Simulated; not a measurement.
2H MoSe2 was calculated with r²SCAN (plane waves, PAW).

Numerical settings: plane-wave cutoff 600 eV, 12×12×4 k mesh (along the axes of the cell as run), no spin polarisation, scalar-relativistic PAW data made under PBE.

Computed at the level's own relaxed cell.

Task: Give the computed Poisson ratio, polycrystal shear modulus (Hill average), elastic constant C13, elastic constant C11, elastic constant C12, elastic constant C33, elastic constant C44 and elastic constant C66.

Result: 
Poisson ratio: 0.211
polycrystal shear modulus (Hill average): 25.3 GPa
elastic constant C13: 5.16 GPa
elastic constant C11: 172 GPa
elastic constant C12: 42.8 GPa
elastic constant C33: 20.5 GPa
elastic constant C44: 7.75 GPa
elastic constant C66: 64.7 GPa

Note: the cell comes from a level without a dispersion term, which matters for the spacing of layers, chains or molecules; the cell has widely spaced layers and the level no dispersion term, so their spacing and the moduli can rest on weak binding.

Elastic constants are with the ions relaxed.

Computed values are for the static lattice.

The program is a code for electronic structure.
